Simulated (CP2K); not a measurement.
# A workflow on [NH4]+ (ammonium)

Aim: energy and forces (GFN1-xTB), then energy and gradient, then energy and forces, then energy and gradient, then energy and forces, then energy and forces of [NH4]+ (ammonium). 

Program for the calculation: CP2K 2026.2.

1 further run of the same task is left out (set aside as unsound or not needed).

## 1. The structure to begin with

The species is [NH4]+ (5 atoms), meant as a singlet with charge +1. As SMILES, `[NH4+]`. One bond was lengthened or shortened from a relaxed shape.

Bond lengths: N1–H2 0.927 Å, N1–H3 1.029 Å, N1–H4 1.030 Å, N1–H5 1.030 Å. Angles: H2–N1–H3 109.5°, H2–N1–H4 109.4°, H2–N1–H5 109.5°, H3–N1–H4 109.5°, H3–N1–H5 109.4°, H4–N1–H5 109.5°.

## 2. Energy and gradient at GFN1-xTB (run 1)

Contents of molecule.xyz:

```xyz
5

N      0.045667    -0.045035     0.080570
H      0.455870    -0.450720     0.805650
H     -0.932313     0.172455     0.317130
H      0.069667    -0.682435    -0.727640
H      0.543467     0.825395    -0.153390
```

Contents of job.inp:

```
&FORCE_EVAL
 METHOD QS
 &DFT
  CHARGE 1
  MULTIPLICITY 1
  # Quickstep
  &QS
   METHOD XTB
   EPS_DEFAULT 1.0E-10
   &XTB
    GFN_TYPE 1
    CHECK_ATOMIC_CHARGES F
   &END XTB
  &END QS
  # isolated system
  &POISSON
   PERIODIC NONE
   POISSON_SOLVER ANALYTIC
  &END POISSON
  # SCF settings
  &SCF
   SCF_GUESS ATOMIC
   EPS_SCF 1.0E-06
   MAX_SCF 150
   ADDED_MOS 8
   &DIAGONALIZATION
    ALGORITHM STANDARD
   &END DIAGONALIZATION
   &MIXING
    METHOD BROYDEN_MIXING
    ALPHA 0.2
    NBUFFER 8
   &END MIXING
   &SMEAR ON
    METHOD FERMI_DIRAC
    ELECTRONIC_TEMPERATURE [K] 300
   &END SMEAR
  &END SCF
  &PRINT
   &MOMENTS
    PERIODIC F
    REFERENCE COM
    MAX_MOMENT 1
   &END MOMENTS
   &MO ON
    ENERGIES T
    OCCUPATION_NUMBERS T
    NDIGITS 6
    &EACH
     QS_SCF 0
    &END EACH
    ADD_LAST NUMERIC
   &END MO
   &HIRSHFELD OFF
   &END HIRSHFELD
  &END PRINT
 &END DFT
 &SUBSYS
  # box in angstrom
  &CELL
   ABC [angstrom] 9.5 9.5 9.5
   PERIODIC NONE
  &END CELL
  &TOPOLOGY
   COORD_FILE_NAME molecule.xyz
   COORD_FILE_FORMAT XYZ
   &CENTER_COORDINATES
   &END CENTER_COORDINATES
  &END TOPOLOGY
 &END SUBSYS
 # extra output
 &PRINT
  &FORCES ON
  &END FORCES
 &END PRINT
&END FORCE_EVAL

&GLOBAL
 PROJECT_NAME job
 RUN_TYPE ENERGY_FORCE
 PRINT_LEVEL MEDIUM
&END GLOBAL
```

Run with:

```sh
$ OMP_NUM_THREADS=1 cp2k.psmp -i job.inp -o job.out
```

Output, cut to the lines that bear on the results:

```text
CP2K| version string:                                       CP2K version 2026.2
[...]
 GLOBAL| Method name                                                        CP2K
[...]
 GLOBAL| Run type                                                   ENERGY_FORCE
[...]
                             - Atoms:                                          5
[...]
                             - Spherical basis functions:                     12
[...]
 Number of electrons:                                                          8
[...]
     1 NoMix/Diag. 0.20E+00    0.0     0.03005900        -4.8987176208 -4.90E+00
[...]
    11 Broy./Diag. 0.20E+00    0.0     0.00000062        -4.8991363056 -3.12E-06
  *** SCF run converged in    11 steps ***
[...]
  Fermi energy:                                                -0.50513259385638
[...]
 TB_DIPOLE| Moment [Debye]         -0.06626885       0.06498708      -0.11659938
 TB_DIPOLE| Derivative [a.u.]       0.00000000       0.00000000       0.00000000
[...]
 ENERGY| Total FORCE_EVAL ( QS ) energy [hartree]             -4.899136340862679
 FORCES| Atomic forces [hartree/bohr]
 FORCES|   Atom     x               y               z               |f|
 FORCES|      1 -4.65482204E-02  4.60895384E-02 -8.24320113E-02   1.05290165E-01
 FORCES|      2  4.50964834E-02 -4.45179183E-02  7.96741339E-02   1.01801304E-01
 FORCES|      3  7.79129476E-03 -1.10796952E-03 -3.58261169E-03   8.64678998E-03
 FORCES|      4 -1.05628125E-03  6.57929500E-03  5.72213485E-03   8.78326136E-03
 FORCES|      5 -5.28327648E-03 -7.04294561E-03  6.18354230E-04   8.82601015E-03
 FORCES| Sum    -1.05818132E-16  1.47451495E-17 -9.09645623E-17
 FORCES| Total atomic force                                       1.40319094E-16
[...]
```

It took 0.99 s on 1 thread of Intel Xeon Platinum 8488C (Sapphire Rapids), shared host; peak memory 0.19 GiB.

## 3. Energy and forces at GFN1-xTB (run 2)

Contents of molecule.xyz:

```xyz
5

N      0.022868    -0.022487     0.040271
H      0.455870    -0.450720     0.805650
H     -0.955112     0.195003     0.276831
H      0.046868    -0.659887    -0.767939
H      0.520668     0.847943    -0.193689
```

Contents of qs.inp:

```
&GLOBAL
  PROJECT_NAME qs
  RUN_TYPE ENERGY_FORCE
  PRINT_LEVEL MEDIUM
&END GLOBAL

&FORCE_EVAL
  METHOD QS
  &DFT
    CHARGE 1
    &QS
      METHOD XTB
      EPS_DEFAULT 1.0E-10
      &XTB
        GFN_TYPE 1
        CHECK_ATOMIC_CHARGES F
      &END XTB
    &END QS
    &POISSON
      PERIODIC NONE
      POISSON_SOLVER ANALYTIC
    &END POISSON
    # self-consistent field
    &SCF
      SCF_GUESS ATOMIC
      EPS_SCF 1.0E-06
      MAX_SCF 150
      ADDED_MOS 8
      &DIAGONALIZATION
        ALGORITHM STANDARD
      &END DIAGONALIZATION
      &MIXING
        METHOD BROYDEN_MIXING
        ALPHA 0.2
        NBUFFER 8
      &END MIXING
      &SMEAR ON
        METHOD FERMI_DIRAC
        ELECTRONIC_TEMPERATURE [K] 300
      &END SMEAR
    &END SCF
    # extra output
    &PRINT
      &MOMENTS
        PERIODIC F
        REFERENCE COM
        MAX_MOMENT 1
      &END MOMENTS
      &MO ON
        ENERGIES T
        OCCUPATION_NUMBERS T
        NDIGITS 6
        &EACH
          QS_SCF 0
        &END EACH
        ADD_LAST NUMERIC
      &END MO
      &HIRSHFELD OFF
      &END HIRSHFELD
    &END PRINT
  &END DFT
  # structure
  &SUBSYS
    &CELL
      ABC 9.5 9.5 9.6
      PERIODIC NONE
    &END CELL
    &TOPOLOGY
      COORD_FILE_NAME molecule.xyz
      COORD_FILE_FORMAT XYZ
      &CENTER_COORDINATES
      &END CENTER_COORDINATES
    &END TOPOLOGY
  &END SUBSYS
  &PRINT
    &FORCES ON
    &END FORCES
  &END PRINT
&END FORCE_EVAL
```

Run with:

```sh
$ OMP_NUM_THREADS=1 cp2k.psmp qs.inp > qs.out
```

Output, cut to the lines that bear on the results:

```text
CP2K| version string:                                       CP2K version 2026.2
[...]
 GLOBAL| Method name                                                        CP2K
[...]
 GLOBAL| Run type                                                   ENERGY_FORCE
[...]
                             - Atoms:                                          5
[...]
                             - Spherical basis functions:                     12
[...]
 Number of electrons:                                                          8
[...]
     1 NoMix/Diag. 0.20E+00    0.0     0.02763011        -4.9053109059 -4.91E+00
[...]
    11 Broy./Diag. 0.20E+00    0.0     0.00000056        -4.9056626311 -2.80E-06
  *** SCF run converged in    11 steps ***
[...]
  Fermi energy:                                                -0.50241504892207
[...]
 TB_DIPOLE| Moment [Debye]         -0.03411965       0.03320856      -0.05977990
 TB_DIPOLE| Derivative [a.u.]       0.00000000       0.00000000       0.00000000
[...]
 ENERGY| Total FORCE_EVAL ( QS ) energy [hartree]             -4.905662661820343
 FORCES| Atomic forces [hartree/bohr]
 FORCES|   Atom     x               y               z               |f|
 FORCES|      1 -1.88377171E-02  1.86864105E-02 -3.34522936E-02   4.26977455E-02
 FORCES|      2  1.61099644E-02 -1.58557870E-02  2.84401845E-02   3.63287906E-02
 FORCES|      3  8.12383592E-03 -1.52049272E-03 -2.77445168E-03   8.71815291E-03
 FORCES|      4 -6.11168466E-04  6.07129762E-03  6.41353056E-03   8.85254517E-03
 FORCES|      5 -4.78491478E-03 -7.38142837E-03  1.37303030E-03   8.90315149E-03
 FORCES| Sum     1.01481323E-16 -9.62771529E-17  1.53956708E-17
 FORCES| Total atomic force                                       1.40729442E-16
[...]
```

Wall time 1.3 s (1 thread of Intel Xeon Platinum 8488C (Sapphire Rapids), shared host); peak memory 0.19 GiB.

## 4. Energy and forces at GFN1-xTB (run 3)

Contents of molecule.xyz:

```xyz
5

N      0.000069     0.000061    -0.000029
H      0.455870    -0.450720     0.805650
H     -0.977911     0.217551     0.236531
H      0.024069    -0.637339    -0.808239
H      0.497869     0.870491    -0.233989
```

Contents of calc.inp:

```
&GLOBAL
    PROJECT_NAME calc
    RUN_TYPE ENERGY_FORCE
    PRINT_LEVEL MEDIUM
&END GLOBAL
&FORCE_EVAL
    METHOD QUICKSTEP
    &DFT
        CHARGE 1
        MULTIPLICITY 1
        &QS
            METHOD XTB
            EPS_DEFAULT 1.0E-10
            &XTB
                GFN_TYPE 1
                CHECK_ATOMIC_CHARGES F
            &END XTB
        &END QS
        &POISSON
            PERIODIC NONE
            POISSON_SOLVER ANALYTIC
        &END POISSON
        &SCF
            SCF_GUESS ATOMIC
            EPS_SCF 1.0E-06
            MAX_SCF 150
            ADDED_MOS 8
            &DIAGONALIZATION
                ALGORITHM STANDARD
            &END DIAGONALIZATION
            &MIXING
                METHOD BROYDEN_MIXING
                ALPHA 0.2
                NBUFFER 8
            &END MIXING
            &SMEAR ON
                METHOD FERMI_DIRAC
                ELECTRONIC_TEMPERATURE [K] 300
            &END SMEAR
        &END SCF
        &PRINT
            &MOMENTS
                PERIODIC F
                REFERENCE COM
                MAX_MOMENT 1
            &END MOMENTS
            &MO ON
                ENERGIES T
                OCCUPATION_NUMBERS T
                NDIGITS 6
                &EACH
                    QS_SCF 0
                &END EACH
                ADD_LAST NUMERIC
            &END MO
            &HIRSHFELD OFF
            &END HIRSHFELD
        &END PRINT
    &END DFT
    &SUBSYS
        &CELL
            ABC [angstrom] 9.5 9.5 9.6
            PERIODIC NONE
        &END CELL
        &TOPOLOGY
            COORD_FILE_NAME molecule.xyz
            COORD_FILE_FORMAT XYZ
            &CENTER_COORDINATES
            &END CENTER_COORDINATES
        &END TOPOLOGY
    &END SUBSYS
    &PRINT
        &FORCES ON
        &END FORCES
    &END PRINT
&END FORCE_EVAL
```

Run with:

```sh
$ OMP_NUM_THREADS=1 cp2k.psmp -i calc.inp > calc.out 2>&1
```

Output, cut to the lines that bear on the results:

```text
CP2K| version string:                                       CP2K version 2026.2
[...]
 GLOBAL| Method name                                                        CP2K
[...]
 GLOBAL| Run type                                                   ENERGY_FORCE
[...]
                             - Atoms:                                          5
[...]
                             - Spherical basis functions:                     12
[...]
 Number of electrons:                                                          8
[...]
     1 NoMix/Diag. 0.20E+00    0.0     0.02483896        -4.9065724008 -4.91E+00
[...]
    10 Broy./Diag. 0.20E+00    0.0     0.00000014        -4.9068578918 -2.77E-08
  *** SCF run converged in    10 steps ***
[...]
  Fermi energy:                                                -0.50019928035976
[...]
 TB_DIPOLE| Moment [Debye]         -0.00027597      -0.00025479       0.00004446
 TB_DIPOLE| Derivative [a.u.]       0.00000000       0.00000000       0.00000000
[...]
 ENERGY| Total FORCE_EVAL ( QS ) energy [hartree]             -4.906857991860079
 FORCES| Atomic forces [hartree/bohr]
 FORCES|   Atom     x               y               z               |f|
 FORCES|      1  7.67613470E-05 -1.76739890E-05 -2.02878337E-05   8.13404603E-05
 FORCES|      2 -3.95825507E-03  3.98656218E-03 -7.02994718E-03   8.99892319E-03
 FORCES|      3  8.41185565E-03 -1.89243713E-03 -2.03601915E-03   8.85923291E-03
 FORCES|      4 -2.05944688E-04  5.59987341E-03  7.03050565E-03   8.99049527E-03
 FORCES|      5 -4.32441725E-03 -7.67632447E-03  2.05574852E-03   9.04724510E-03
 FORCES| Sum    -1.73472348E-18 -8.67361738E-19  4.90059382E-17
 FORCES| Total atomic force                                       4.90443020E-17
[...]
```

It took 1.1 s on 1 thread of Intel Xeon Platinum 8488C (Sapphire Rapids), shared host; peak memory 0.19 GiB.

(Continued in part 2 of 2.)
